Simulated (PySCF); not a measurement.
Donors bound to B(CH3)3. All species are isolated molecules in the gas phase. One relaxed conformer stands for each flexible species; it need not be the lowest. Strings in code marks are SMILES.

Computed with M06-2X/def2-TZVP // B3LYP-D3(BJ)/def2-SVP (PySCF 2.14.0). All candidates: neutral, multiplicity 1. Excitations are Tamm–Dancoff values on a coarser integration grid. The basis has no diffuse functions, so Rydberg states are missing or too high.

```
Property               Value
-------------------  -------
S1 excitation (TDA)  6.13 eV
HOMO–LUMO gap        9.73 eV
T1 excitation (TDA)  5.74 eV
```

**Question.** Identify which member has these values.
A. `CC#N`
B. [B(CH3)3(pyridine)]
C. [B(CH3)3(S(CH3)2)]
D. [B(CH3)3(O(CH3)2)]

**Answer.** C, [B(CH3)3(S(CH3)2)]. The others give [B(CH3)3(pyridine)]: 5.03 eV, 7.17 eV, 4.36 eV; `CC#N`: 7.18 eV, 12.25 eV, 6.57 eV; [B(CH3)3(O(CH3)2)]: 7.87 eV, 10.36 eV, 7.49 eV
